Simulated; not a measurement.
Input:

```yaml
crystal:
  periodic: [false, false, false]
  atoms:
    - { symbol: C, position_ang: [0.133655, -0.844195, 1.06875] }
    - { symbol: C, position_ang: [-0.142262, 0.221949, 0.047635] }
    - { symbol: C, position_ang: [1.012695, 0.953978, -0.521353] }
    - { symbol: O, position_ang: [2.186063, 0.420239, -0.350298] }
    - { symbol: C, position_ang: [-1.315278, 0.165494, -0.857747] }
    - { symbol: O, position_ang: [-1.294918, 1.026664, 0.236375] }
    - { symbol: H, position_ang: [0.914849, -1.526303, 0.703604] }
    - { symbol: H, position_ang: [-0.777296, -1.41658, 1.28858] }
    - { symbol: H, position_ang: [0.494662, -0.389937, 2.003485] }
    - { symbol: H, position_ang: [2.090756, 1.413137, -0.961609] }
    - { symbol: H, position_ang: [-1.265915, 0.640281, -1.846012] }
    - { symbol: H, position_ang: [-1.960012, -0.720027, -0.777408] }
basis:
  gaussian: { orbitals: def2-SVP }
hamiltonian:
  xc: pbe0
  dispersion: d4
md:
  timestep: 0.5
  n_steps: 200
  ensemble: nve
  temperature: 100.0
  initial_velocities: maxwell_boltzmann
  seed: 5610
```

Launched with:

```bash
$ dft run input.yaml --threads 2 --pin off --max-ram 3072MiB --backend cpu --events-out ev --progress --plain --runs-dir out
```

Hardware: 2 threads of Arm Neoverse V2, with other jobs on the host.

Q: Roughly how long does this run take, and how much memory?

A: 9.5 min, with a peak of 0.27 GiB, for 201 ionic steps.
